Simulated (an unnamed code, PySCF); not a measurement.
## Zinc-blende AlN (metastable phase): smallest direct gap on the k points sampled by level of theory

No measured gap is used here.

All levels are at the published cell (a = 4.38 Å), except r²SCAN+rVV10, which is at its own relaxed cell (10.39 Å³/atom).

Task: Put these levels in order of the smallest direct gap on the k points sampled that they give for zinc-blende AlN (metastable phase), smallest first: Hartree–Fock (unnamed code), PBE (unnamed code), QSGW@PBE (PySCF), r²SCAN+rVV10 (unnamed code), r²SCANh (unnamed code).

Result: PBE (4.11 eV), r²SCAN+rVV10 (4.84 eV), r²SCANh (5.51 eV), QSGW@PBE (6.77 eV), Hartree–Fock (13.42 eV)

At these levels the smallest gap is indirect and lower: QSGW@PBE 6.10, r²SCAN+rVV10 3.90, r²SCANh 4.63, PBE 3.32, Hartree–Fock 12.04 eV. Computed values are for a static lattice.  A ± on a computed value is a rough bar: the spread of its extrapolation, a floor set from checks against published values, or a statistical error. Cutoffs and k meshes differ between the levels. The unnamed code's density-functional and Hartree–Fock values are scalar-relativistic unless marked +SOC, with PAW data made under PBE.
